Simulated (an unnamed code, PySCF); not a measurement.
Wanted: the gas-phase enthalpy of formation of C[C@H](Cl)CCCl at 298 K. Reaction (SMILES): C[C@H](Cl)CCCl + 4 C (CH4) -> 3 CC (C2H6) [ethane] + 2 CCl (CH3Cl) [chloromethane]; bond separation energy.

Structures are relaxed separately at B3LYP-D3(BJ)/def2-TZVP in the unnamed code, one conformer each, not searched for the lowest. Cores are frozen in the correlated levels unless marked. Open shells are spin-unrestricted. Spin-orbit coupling is left out. No relativistic terms. Basis-set limits of correlation are two-point, X^-3; Hartree-Fock from the larger set. [CCSD(T)-MP2]/basis is that difference in the basis named. Thermal terms are rigid-rotor harmonic-oscillator values from B3LYP-D3(BJ) frequencies (PySCF) at 298.15 K and 1 atm. 1 Eh = 627.5095 kcal/mol. PBE is always shown; the other two functionals were drawn at random. The atomisation route leaves out scalar relativity and anharmonic zero-point terms, the atoms' spin-orbit terms, and in the frozen-core level the core correlation. Atomic data: G2/97 table in ASE.

Tabulated enthalpies of formation of the partners: C (CH4) -17.8 kcal/mol, ATcT 1.112; CC (C2H6) -20.0 kcal/mol, ATcT 1.112; CCl (CH3Cl) -19.7 kcal/mol, ATcT 1.112. G2/97 and CRC values are older and not checked against later work.

```csv
level,computed ΔH of the reaction (kcal/mol),ΔHf by atomisation and measured atoms (kcal/mol)
PBE/def2-TZVPD (unnamed code),14.4,-66.1
r2SCAN-D4/def2-TZVPD (unnamed code + dftd4),18.6,-50.5
wB97X-V/def2-TZVPD (unnamed code),16.6,-48.3
"RI-MP2/CBS(cc-pV(T+d)Z,cc-pV(Q+d)Z)+[CCSD(T)-MP2]/cc-pV(T+d)Z (unnamed code)",18.3,-47.6
```

Derive ΔHf from the reaction at each level, and compare how far the levels part by the two routes.


The partners sum to -28.2 kcal/mol (products minus other reactants), so ΔHf = (-28.2 - ΔH):
- PBE/def2-TZVPD: -42.6; errors +4.0 by the reaction, -19.5 by atomisation
- r2SCAN-D4/def2-TZVPD: -46.8; errors -0.2 by the reaction, -3.9 by atomisation
- wB97X-V/def2-TZVPD: -44.8; errors +1.8 by the reaction, -1.7 by atomisation
- RI-MP2/CBS(cc-pV(T+d)Z,cc-pV(Q+d)Z)+[CCSD(T)-MP2]/cc-pV(T+d)Z: -46.5; errors +0.1 by the reaction, -1.0 by atomisation
All levels span 4.2 kcal/mol by the reaction and 18.5 by atomisation; without PBE they span 2.0 and 2.9. The errors are against the measured -46.6 kcal/mol (CRC Handbook).
